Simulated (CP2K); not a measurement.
# C2HFN2 (SMILES FC1N=C=N1): MNDOD

What is the energy difference between two shapes of C2HFN2 at MNDOD? 

Program for the calculation: CP2K 2026.2.

5 further runs of the same task are left out: 1 that didn't finish, 4 set aside as unsound or not needed.

### 1 The structure to begin with

C2HFN2: 6 atoms, total charge 0, spin state singlet. SMILES: `FC1N=C=N1`. Geometry: relaxed at GFN2-xTB.

Bond lengths: F1–C2 1.333 Å, C2–N3 1.417 Å, N3–C4 1.354 Å, C2–N5 1.418 Å, C4–N5 1.354 Å, C2–H6 1.087 Å. Angles: F1–C2–N3 118.1°, F1–C2–N5 118.1°, N3–C2–N5 68.3°, C2–N3–C4 97.2°, N3–C4–N5 72.0°, C2–N5–C4 97.2°, F1–C2–H6 110.2°, N3–C2–H6 118.4°, N5–C2–H6 118.3°. A long bond or contact: N3–N5 1.592 Å.

### 2 A single-point energy at MNDOD

Input file job.inp:

```
&GLOBAL
   PROJECT job
   RUN_TYPE ENERGY
   PRINT_LEVEL MEDIUM
&END GLOBAL

&FORCE_EVAL
   METHOD QS
   &DFT
      &QS
         METHOD MNDOD
         EPS_DEFAULT 1.0E-10
         &SE
            &COULOMB
               CUTOFF [angstrom] 50
               RC_RANGE [angstrom] 0
            &END COULOMB
            &EXCHANGE
               CUTOFF [angstrom] 50
               RC_RANGE [angstrom] 0
            &END EXCHANGE
         &END SE
      &END QS
      &POISSON
         PERIODIC NONE
         POISSON_SOLVER ANALYTIC
      &END POISSON
      &SCF
         SCF_GUESS ATOMIC
         EPS_SCF 1.0E-06
         MAX_SCF 100
         ADDED_MOS 2
         &DIAGONALIZATION
            ALGORITHM STANDARD
         &END DIAGONALIZATION
         &MIXING
            METHOD DIRECT_P_MIXING
            ALPHA 0.4
         &END MIXING
      &END SCF
      &PRINT
         &MOMENTS
            PERIODIC F
            REFERENCE COM
            MAX_MOMENT 1
         &END MOMENTS
         &MO ON
            ENERGIES T
            OCCUPATION_NUMBERS T
            NDIGITS 6
            &EACH
               QS_SCF 0
            &END EACH
            ADD_LAST NUMERIC
         &END MO
         &HIRSHFELD OFF
         &END HIRSHFELD
      &END PRINT
   &END DFT
   &SUBSYS
      &CELL
         ABC 19 18 17.7
         PERIODIC NONE
      &END CELL
      &COORD
         F      7.993470     9.458970     8.217555
         C      9.170150     9.315860     8.828375
         N      9.696510     8.007020     8.966805
         C     11.006530     8.341020     8.889655
         N     10.322550     9.126360     8.024095
         H      9.238000     9.992980     9.675905
      &END COORD
   &END SUBSYS
&END FORCE_EVAL
```

Started as:

```
$ OMP_NUM_THREADS=1 cp2k.psmp -i job.inp -o job.out
```

What it wrote:

```text
CP2K| version string:                                       CP2K version 2026.2
[...]
 GLOBAL| Method name                                                        CP2K
[...]
 GLOBAL| Run type                                                         ENERGY
[...]
                             - Atoms:                                          6
[...]
                             - Spherical basis functions:                     21
[...]
 Number of electrons:                                                         26
[...]
     1 P_Mix/Diag. 0.40E+00    0.0     0.74161441       -35.9907564385 -3.60E+01
[...]
    16 DIIS/Diag.  0.23E-06    0.0     0.00000095       -42.5098345384 -3.58E-11
  *** SCF run converged in    16 steps ***
  Core-core repulsion energy [eV]:                           1900.40190610460240
  Core Hamiltonian energy [eV]:                             -1903.16600773381901
  Two-electron integral energy [eV]:                        -2307.97464734815912
  Electronic energy [eV]:                                   -3057.15333140789835
  Total energy [eV]:                                        -1156.75142530329617
  Atomic reference energy [eV]:                              1162.42344439855833
  Heat of formation [kcal/mol]:                               130.79987801298785
[...]
 SE_DIPOLE| Moment [Debye]          0.27892927      -1.75225371      -1.89549467
 SE_DIPOLE| Derivative [a.u.]       0.00000000       0.00000000       0.00000000
 ENERGY| Total FORCE_EVAL ( QS ) energy [hartree]            -42.509834538407318
[...]
```

Run time: 0.22 s. Hardware: 1 thread of Arm Neoverse V2, shared host.

### 3 The distorted shape at the same level

Input file run.inp:

```
&GLOBAL
  PROJECT run
  RUN_TYPE ENERGY
  PRINT_LEVEL MEDIUM
&END GLOBAL

&FORCE_EVAL
  METHOD Quickstep
  &DFT
    &QS
      METHOD MNDOD
      EPS_DEFAULT 1.0E-10
      &SE
        &COULOMB
          CUTOFF [angstrom] 50
          RC_RANGE [angstrom] 0
        &END COULOMB
        &EXCHANGE
          CUTOFF [angstrom] 50
          RC_RANGE [angstrom] 0
        &END EXCHANGE
      &END SE
    &END QS
    &POISSON
      PERIODIC NONE
      POISSON_SOLVER ANALYTIC
    &END POISSON
    &SCF
      SCF_GUESS ATOMIC
      EPS_SCF 1.0E-06
      MAX_SCF 100
      ADDED_MOS 2
      &DIAGONALIZATION
        ALGORITHM STANDARD
      &END DIAGONALIZATION
      &MIXING
        METHOD DIRECT_P_MIXING
        ALPHA 0.4
      &END MIXING
    &END SCF
    &PRINT
      &MOMENTS
        PERIODIC F
        REFERENCE COM
        MAX_MOMENT 1
      &END MOMENTS
      &MO ON
        ENERGIES T
        OCCUPATION_NUMBERS T
        NDIGITS 6
        &EACH
          QS_SCF 0
        &END EACH
        ADD_LAST NUMERIC
      &END MO
      &HIRSHFELD OFF
      &END HIRSHFELD
    &END PRINT
  &END DFT
  &SUBSYS
    &CELL
      ABC 19 18.1 17.6
      PERIODIC NONE
    &END CELL
    &COORD
      F      8.004981     9.493321     8.042993
      C      9.187554     9.462968     8.715014
      N      9.728292     8.002916     8.799894
      C     10.995018     8.409694     8.810569
      N     10.370216     9.199728     8.019232
      H      9.323788    10.097085     9.580768
    &END COORD
  &END SUBSYS
&END FORCE_EVAL
```

Started as:

```
$ OMP_NUM_THREADS=1 cp2k.psmp -i run.inp > run.out 2>&1
```

What it wrote:

```text
CP2K| version string:                                       CP2K version 2026.2
[...]
 GLOBAL| Method name                                                        CP2K
[...]
 GLOBAL| Run type                                                         ENERGY
[...]
                             - Atoms:                                          6
[...]
                             - Spherical basis functions:                     21
[...]
 Number of electrons:                                                         26
[...]
     1 P_Mix/Diag. 0.40E+00    0.0     0.70459002       -35.9844932249 -3.60E+01
[...]
    18 DIIS/Diag.  0.23E-06    0.0     0.00000082       -42.4840872991 -3.54E-12
  *** SCF run converged in    18 steps ***
  Core-core repulsion energy [eV]:                           1891.94059617965900
  Core Hamiltonian energy [eV]:                             -1902.85786208329046
  Two-electron integral energy [eV]:                        -2290.26708277464149
  Electronic energy [eV]:                                   -3047.99140347061120
  Total energy [eV]:                                        -1156.05080729095243
  Atomic reference energy [eV]:                              1162.42344439855833
  Heat of formation [kcal/mol]:                               146.95651447861988
[...]
 SE_DIPOLE| Moment [Debye]          0.72649378      -2.24692601      -1.97363331
 SE_DIPOLE| Derivative [a.u.]       0.00000000       0.00000000       0.00000000
 ENERGY| Total FORCE_EVAL ( QS ) energy [hartree]            -42.484087299088763
[...]
```

Run time: 0.22 s. Hardware: 1 thread of Arm Neoverse V2, shared host.

### 4 What came out

At MNDOD:

| quantity | value |
| --- | --- |
| first shape: total energy | -42.50983 Eh |
| first shape: dipole moment | 2.60 D |
| first shape: HOMO energy | -12.21 eV |
| first shape: LUMO energy | -1.13 eV |
| first shape: HOMO–LUMO gap | 11.08 eV |
| first shape: heat of formation | 130.8 kcal/mol |
| distorted shape: total energy | -42.48409 Eh |
| distorted shape: dipole moment | 3.08 D |
| distorted shape: HOMO energy | -11.80 eV |
| distorted shape: LUMO energy | -0.89 eV |
| distorted shape: HOMO–LUMO gap | 10.90 eV |
| distorted shape: heat of formation | 147.0 kcal/mol |
| energy change with the atoms displaced | 0.701 eV |

With the atoms displaced the energy rises by 0.70 eV (16.2 kcal/mol). The first shape isn't relaxed at this level, so the change isn't measured from a minimum.
